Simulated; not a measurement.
CdGa2Te4 (I-4, No. 82), treated with r²SCANh (PAW).

Run with plane-wave cutoff 520 eV, 6×6×6 k mesh, Fermi–Dirac smearing 0.01 eV, scalar-relativistic PAW data made under PBE.

Cell (measured lattice):

CdGa$_{2}$Te$_{4}$ has the tetragonal space group I-4 (No. 82), Pearson symbol tI14. Cell: a = b = 6.0930 Å, c = 11.8100 Å, α = β = γ = 90.00°. Cd on 2a is surrounded by 4 Te at 2.785 Å (tetrahedral). Ga1 on 2c has 4 Te at 2.586 Å (tetrahedral). Ga2 on 2b is surrounded by 4 Te at 2.578 Å (tetrahedral). Te on 8g has 2 Ga at 2.578–2.586 Å and 1 Cd at 2.785 Å (trigonal pyramidal). (Neighbours: up to the widest gap in distance over summed covalent radii, below 1.35, at either atom; cation-cation and far metal-metal contacts left out.)
(The calculation used a cell of 7 atoms; values per cell refer to that cell.)

### Question
Estimate the band gap and smallest direct gap on the k points sampled that the calculation returns.

### Answer

band gap: 2.30 eV (on the SCF k mesh)
smallest direct gap on the k points sampled: 2.31 eV

Note: cell and atoms aren't relaxed at this level (largest force component 0.33 eV/Å, pressure 2.7 GPa).

Spin–orbit coupling is not included; with these elements it can move the gap by several tenths of an eV or more.

Computed values are for the static lattice.
